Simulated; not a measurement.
A set of cells, compared by their lattice constants.

Cell A: Al20SiO32 (P1), 53 atoms in the cell; this is a structure built by hand that this text hasn't matched to a measured one, k-point mesh 4×4×4 on the run's own vectors.
```yaml
crystal:
  lattice:
    - [7.98088, 0.01316, -0.05044]
    - [0.01310, 8.02506, 0.10390]
    - [-0.05037, 0.10411, 7.91732]
  atoms:
    - { symbol: Al, position: [0.13802, 0.11884, 0.12509] }
    - { symbol: Al, position: [0.63360, 0.12728, 0.62454] }
    - { symbol: Al, position: [0.12561, 0.63069, 0.62911] }
    - { symbol: Si, position: [0.63288, 0.61853, 0.13102] }
    - { symbol: Al, position: [0.86502, 0.38015, 0.37223] }
    - { symbol: Al, position: [0.87421, 0.87595, 0.87004] }
    - { symbol: Al, position: [0.37146, 0.37158, 0.88094] }
    - { symbol: Al, position: [0.36262, 0.87829, 0.37258] }
    - { symbol: Al, position: [0.47267, 0.49268, 0.48916] }
    - { symbol: Al, position: [0.25347, 0.74117, 0.00994] }
    - { symbol: Al, position: [0.00868, 0.25581, 0.74056] }
    - { symbol: Al, position: [0.50982, 0.99637, 0.01376] }
    - { symbol: Al, position: [0.74678, 0.50043, 0.74917] }
    - { symbol: Al, position: [0.00555, 0.74898, 0.25084] }
    - { symbol: Al, position: [0.01646, 0.49220, 0.01677] }
    - { symbol: Al, position: [0.74311, 0.76005, 0.48656] }
    - { symbol: Al, position: [0.25325, 0.00883, 0.74220] }
    - { symbol: Al, position: [0.49188, 0.23901, 0.25896] }
    - { symbol: Al, position: [0.99633, 0.01609, 0.48130] }
    - { symbol: Al, position: [0.75552, 0.23065, 0.01411] }
    - { symbol: Al, position: [0.49801, 0.74803, 0.74431] }
    - { symbol: O, position: [0.27289, 0.25040, 0.21839] }
    - { symbol: O, position: [0.49404, 0.98862, 0.75512] }
    - { symbol: O, position: [0.98281, 0.75718, 0.49251] }
    - { symbol: O, position: [0.74870, 0.50562, 0.99552] }
    - { symbol: O, position: [0.98617, 0.51481, 0.24077] }
    - { symbol: O, position: [0.73940, 0.73909, 0.74485] }
    - { symbol: O, position: [0.51834, 0.23603, 0.99811] }
    - { symbol: O, position: [0.23138, 0.98506, 0.51400] }
    - { symbol: O, position: [0.26202, 0.76295, 0.76498] }
    - { symbol: O, position: [0.51404, 0.50218, 0.25032] }
    - { symbol: O, position: [0.98927, 0.25756, 0.99590] }
    - { symbol: O, position: [0.76243, 0.98551, 0.51778] }
    - { symbol: O, position: [0.01108, 0.01021, 0.74785] }
    - { symbol: O, position: [0.73524, 0.25977, 0.23773] }
    - { symbol: O, position: [0.50732, 0.74672, 0.50597] }
    - { symbol: O, position: [0.24101, 0.51568, 0.98166] }
    - { symbol: O, position: [0.75931, 0.26435, 0.76546] }
    - { symbol: O, position: [0.00736, 0.98700, 0.25165] }
    - { symbol: O, position: [0.50654, 0.74576, 0.00139] }
    - { symbol: O, position: [0.25925, 0.51565, 0.51958] }
    - { symbol: O, position: [0.51000, 0.50868, 0.74897] }
    - { symbol: O, position: [0.23898, 0.75501, 0.23728] }
    - { symbol: O, position: [0.97707, 0.24286, 0.51177] }
    - { symbol: O, position: [0.74006, 0.00405, 0.98332] }
    - { symbol: O, position: [0.75167, 0.73909, 0.24737] }
    - { symbol: O, position: [0.98571, 0.49598, 0.76284] }
    - { symbol: O, position: [0.51559, 0.26462, 0.49196] }
    - { symbol: O, position: [0.26712, 0.98040, 0.98642] }
    - { symbol: O, position: [0.49508, 0.00318, 0.24355] }
    - { symbol: O, position: [0.23761, 0.23655, 0.76934] }
    - { symbol: O, position: [0.00789, 0.74094, 0.00235] }
    - { symbol: O, position: [0.73970, 0.51687, 0.51208] }
```

Cell B: Al4SiO8 (P1), 52 atoms in the cell; this is a structure built by hand that this text hasn't matched to a measured one, k-point mesh 4×4×4 on the run's own vectors.
```yaml
crystal:
  lattice:
    - [7.87856, -0.06285, 0.16694]
    - [-0.06289, 7.88384, -0.05110]
    - [0.16673, -0.05097, 7.99060]
  atoms:
    - { symbol: Al, position: [0.11591, 0.13396, 0.13005] }
    - { symbol: Si, position: [0.62995, 0.13322, 0.61821] }
    - { symbol: Al, position: [0.13478, 0.61823, 0.63269] }
    - { symbol: Al, position: [0.62052, 0.63916, 0.12121] }
    - { symbol: Si, position: [0.88212, 0.36592, 0.38228] }
    - { symbol: Si, position: [0.87051, 0.86651, 0.88123] }
    - { symbol: Si, position: [0.36962, 0.37478, 0.87047] }
    - { symbol: Al, position: [0.38704, 0.86384, 0.36783] }
    - { symbol: Al, position: [0.52258, 0.50312, 0.47185] }
    - { symbol: Al, position: [0.24354, 0.75976, 0.00886] }
    - { symbol: Al, position: [0.74933, 0.00064, 0.25091] }
    - { symbol: Al, position: [0.98443, 0.24500, 0.76151] }
    - { symbol: Al, position: [0.50724, 0.02838, 0.01405] }
    - { symbol: Al, position: [0.25994, 0.24338, 0.48305] }
    - { symbol: Al, position: [0.75189, 0.49956, 0.75382] }
    - { symbol: Al, position: [0.97105, 0.49164, 0.02073] }
    - { symbol: Al, position: [0.24854, 0.99927, 0.74878] }
    - { symbol: Al, position: [0.98830, 0.95199, 0.47919] }
    - { symbol: Al, position: [0.25417, 0.49889, 0.25289] }
    - { symbol: Al, position: [0.50986, 0.75869, 0.74209] }
    - { symbol: O, position: [0.24316, 0.26197, 0.25928] }
    - { symbol: O, position: [0.49929, 0.00327, 0.74077] }
    - { symbol: O, position: [0.01633, 0.74378, 0.52070] }
    - { symbol: O, position: [0.74900, 0.50865, 0.98542] }
    - { symbol: O, position: [0.00585, 0.48553, 0.25123] }
    - { symbol: O, position: [0.74649, 0.74612, 0.76239] }
    - { symbol: O, position: [0.47696, 0.24935, 0.97274] }
    - { symbol: O, position: [0.24208, 0.00733, 0.51029] }
    - { symbol: O, position: [0.26396, 0.76167, 0.76364] }
    - { symbol: O, position: [0.48963, 0.50608, 0.25172] }
    - { symbol: O, position: [0.00920, 0.26141, 0.98743] }
    - { symbol: O, position: [0.75398, 0.00824, 0.50556] }
    - { symbol: O, position: [0.00011, 0.00133, 0.75627] }
    - { symbol: O, position: [0.77251, 0.23928, 0.27289] }
    - { symbol: O, position: [0.48890, 0.73428, 0.51681] }
    - { symbol: O, position: [0.24646, 0.50652, 0.99398] }
    - { symbol: O, position: [0.74991, 0.25303, 0.73856] }
    - { symbol: O, position: [0.99204, 0.99957, 0.26082] }
    - { symbol: O, position: [0.48609, 0.77189, 0.97968] }
    - { symbol: O, position: [0.26862, 0.48280, 0.49659] }
    - { symbol: O, position: [0.50002, 0.50612, 0.75153] }
    - { symbol: O, position: [0.25768, 0.73596, 0.23419] }
    - { symbol: O, position: [0.01125, 0.25592, 0.51581] }
    - { symbol: O, position: [0.74886, 0.99622, 0.99365] }
    - { symbol: O, position: [0.73227, 0.77407, 0.24237] }
    - { symbol: O, position: [0.99162, 0.48442, 0.76360] }
    - { symbol: O, position: [0.49724, 0.25417, 0.52074] }
    - { symbol: O, position: [0.25336, 0.99834, 0.98866] }
    - { symbol: O, position: [0.50569, 0.00960, 0.23955] }
    - { symbol: O, position: [0.24216, 0.24928, 0.74309] }
    - { symbol: O, position: [0.00503, 0.74401, 0.97791] }
    - { symbol: O, position: [0.75297, 0.48387, 0.51040] }
```

Cell C: Al12Si7O32 (Cm), 51 atoms in the cell; this is a structure built by hand that this text hasn't matched to a measured one, k-point mesh 4×4×4 on the run's own vectors.
```
CELL_PARAMETERS angstrom
      7.86835     0.06398     0.00330
      0.06405     7.86583    -0.06405
      0.00330    -0.06398     7.86835
ATOMIC_POSITIONS crystal
  Si 0.12874 0.12837 0.11936
  Si 0.63064 0.12837 0.62126
  Si 0.11964 0.63915 0.63036
  Si 0.61363 0.62149 0.13637
  Si 0.86628 0.37370 0.37288
  Al 0.88179 0.87381 0.86821
  Si 0.37712 0.37370 0.88372
  Si 0.37515 0.86615 0.37485
  Al 0.48524 0.49954 0.51147
  Al 0.25873 0.76052 0.00622
  Al 0.01298 0.25469 0.73702
  Al 0.73438 0.51531 0.75730
  Al 0.99270 0.51531 0.01562
  Al 0.74378 0.76052 0.49127
  Al 0.27461 0.00104 0.74183
  Al 0.49571 0.22186 0.25429
  Al 0.00817 0.00104 0.47539
  Al 0.74595 0.22312 0.00405
  Al 0.23853 0.49954 0.26476
  O  0.25811 0.26021 0.22514
  O  0.49894 0.02671 0.73039
  O  0.99259 0.75344 0.50943
  O  0.75333 0.50003 0.99667
  O  0.00217 0.47952 0.25208
  O  0.75768 0.73727 0.73210
  O  0.50946 0.27081 0.00916
  O  0.24481 0.97329 0.50519
  O  0.24057 0.75344 0.75741
  O  0.48475 0.48501 0.26525
  O  0.99746 0.26280 0.99205
  O  0.76258 0.99865 0.51329
  O  0.02289 0.02073 0.72711
  O  0.74084 0.27081 0.24054
  O  0.50159 0.73835 0.49087
  O  0.24196 0.50004 0.00548
  O  0.75795 0.26280 0.75254
  O  0.01961 0.02671 0.25106
  O  0.48774 0.71416 0.00988
  O  0.24546 0.51687 0.50454
  O  0.49792 0.47952 0.74783
  O  0.25913 0.73835 0.24841
  O  0.98046 0.25391 0.50121
  O  0.76358 0.00955 0.98642
  O  0.74012 0.71416 0.26226
  O  0.00027 0.49702 0.74973
  O  0.52486 0.26021 0.49189
  O  0.23671 0.99865 0.98742
  O  0.48142 0.99855 0.26858
  O  0.24879 0.25391 0.76954
  O  0.01790 0.73727 0.99232
  O  0.74452 0.50004 0.50804
```

Plane-wave PAW calculations with the program, its default PAW set. Each column's cells are at rest at that level. No structure search was made; lower ones may exist. Larger cells are relaxed from a start prepared with the learned potential CHGNet, on a coarser mesh till forces fall under 0.03 eV/Å, which some starts already meet. The meshes named are those of the closing points. Distinct lengths of the conventional cell; for sheets those of the run's cell.

Values (Å):

```csv
cell,PBE,r2SCAN (own geometry)
A,"7.918, 7.981, 8.026","7.835, 7.900, 7.946"
B,"7.881, 7.884, 7.992","7.799, 7.803, 7.911"
C,"11.124, 11.132, 7.866","11.005, 11.019, 7.784"
```

C's conventional cell is centred: its two long lengths are face diagonals of the nearly cubic cell printed above, so they don't compare with the cell edges of A and B. In all three cells r2SCAN gives shorter lengths than PBE.
